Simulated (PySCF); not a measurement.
Compound: borole, C4H5B.
Atom-mapped SMILES: `[BH:1]1[CH:2]=[CH:3][CH:4]=[CH:5]1` (hydrogens: H6 on B1; H7 on C2; H8 on C3; H9 on C4; H10 on C5)

Structure used (PBE0-D3(BJ)/def2-SVP), in Å, numbered top down from 1:
```xyz
10
C4H5B angstrom
B     -0.082    1.285    0.112
C     -1.262    0.261   -0.146
C     -0.686   -0.954   -0.189
C      0.808   -0.875    0.013
C      1.225    0.392    0.189
H     -0.161    2.484    0.233
H     -2.333    0.428   -0.271
H     -1.196   -1.911   -0.349
H      1.438   -1.772    0.011
H      2.267    0.670    0.352
```

Method used: core-valence-separated Tamm–Dancoff BHandHLYP/aug-pcX-1 (pcseg-1 on H) in PySCF, non-relativistic, gas phase, PBE0-D3(BJ)/def2-SVP geometry. The energies are unshifted.

The lowest roots of each edge with f over 0.003 (five at most, numbered afresh; weaker and dark ones are left out), with transition dipoles (au) in the frame of the coordinates:

```
root  edge  E (eV)       f       μx       μy       μz
   1     C  280.82  0.0603   0.0120   0.0092  -0.0924
   2     C  281.44  0.0950  -0.0151  -0.0116   0.1158
   3     C  284.85  0.0708   0.0129   0.0100  -0.0994
   4     C  285.36  0.0224  -0.0560  -0.0041  -0.0077
   5     C  286.27  0.0112  -0.0394  -0.0028  -0.0053
   6     B  184.98  0.0740  -0.0164  -0.0126   0.1260
   7     B  191.14  0.0205  -0.0085  -0.0067   0.0652
   8     B  191.23  0.0103   0.0030  -0.0465  -0.0045
   9     B  191.84  0.0037   0.0018  -0.0277  -0.0025
  10     B  192.04  0.0075  -0.0051  -0.0040   0.0393
```

Problem. What is the unit vector of the normal of the molecular plane, and which share of each root's |μ|² lies along it?

Solution. (0.13, 0.10, -0.99), up to sign.

```json
{"root": "1", "core hole on": "C2/C5", "share along it": "1.00", "final orbital under reflection in the plane": "odd"}
{"root": "2", "core hole on": "C3/C4", "share along it": "1.00", "final orbital under reflection in the plane": "odd"}
{"root": "3", "core hole on": "C2/C5", "share along it": "1.00", "final orbital under reflection in the plane": "odd"}
{"root": "4", "core hole on": "C2/C5", "share along it": "0.00", "final orbital under reflection in the plane": "even"}
{"root": "5", "core hole on": "C3/C4", "share along it": "0.00", "final orbital under reflection in the plane": "even"}
{"root": "6", "core hole on": "B1", "share along it": "1.00", "final orbital under reflection in the plane": "odd"}
{"root": "7", "core hole on": "B1", "share along it": "1.00", "final orbital under reflection in the plane": "odd"}
{"root": "8", "core hole on": "B1", "share along it": "0.00", "final orbital under reflection in the plane": "even"}
{"root": "9", "core hole on": "B1", "share along it": "0.00", "final orbital under reflection in the plane": "even"}
{"root": "10", "core hole on": "B1", "share along it": "1.00", "final orbital under reflection in the plane": "odd"}
```

The 1s orbitals of atoms in the plane are even under the reflection, so light polarised along the normal reaches odd orbitals alone (the out-of-plane π set) and light polarised in the plane even ones.

Problem. For fixed molecules, how does the intensity of root 1 change when the electric field is turned 20° away from the normal of the molecular plane?

Solution. Intensity goes as (E·μ)², and μ lies along that direction, so it falls to cos²20° = 0.88 of its maximum; it vanishes at 90°.

Problem. Molecules are fixed in this frame and the field points along y. What effective strengths 3 f cos²θ do the roots have (θ between field and μ)?

Solution. root 1 (C2/C5): 0.002, root 2 (C3/C4): 0.003, root 3 (C2/C5): 0.002, root 4 (C2/C5): 0.000, root 5 (C3/C4): 0.000, root 6 (B1): 0.002, root 7 (B1): 0.001, root 8 (B1): 0.030, root 9 (B1): 0.011, root 10 (B1): 0.000. Root 8 is the strongest. Averaged over all orientations cos²θ is 1/3, which gives f back.

The run took about 24 s of CPU time (one thread, shared machine).
